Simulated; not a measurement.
Input file for the program: R-SVWN5/def2-TZVPPD on CH5N (SMILES CN). Files ending in .json are basis or fitting sets from the Basis Set Exchange.

Input:
```yaml
crystal:
  periodic: [false, false, false]
  atoms:
    - {symbol: C, position_ang: [0.54944608, 0.05273533, 4.28761196]}
    - {symbol: N, position_ang: [-0.66298936, -0.22538896, 3.50936947]}
    - {symbol: H, position_ang: [1.05582139, 0.91830367, 3.86007704]}
    - {symbol: H, position_ang: [1.22778134, -0.79588589, 4.20230415]}
    - {symbol: H, position_ang: [0.36811179, 0.24909758, 5.35017106]}
    - {symbol: H, position_ang: [-1.30440460, 0.55806109, 3.54169012]}
    - {symbol: H, position_ang: [-1.15596177, -1.02876662, 3.88134156]}
basis:
  gaussian:
    orbitals: def2-TZVPPD.json
hamiltonian:
  xc: {name: SVWN5}
scf: {lower_state_search: off}
```

The head of its log:

```
WARN dft: RAYON_NUM_THREADS=1 ignored (pool sized by the plan → 1); use --threads N
Functional definition: SVWN5
these checks for a lower state are left out or cut short: stability, starts, cluster_reference, orbital_swaps, neighbouring_geometries, increment
integrals: 0.04 GiB planned
648 factors; their error is unknown
mean field: 0.46 GiB planned
mean field evaluation 1: about -2575.2928 eV, gradient 7.2e1 eV
mean field evaluation 2: about -2543.8031 eV, gradient 1.3e2 eV
```

Problem. What total energy does the run end on?

Solution. -95.0455 hartree.
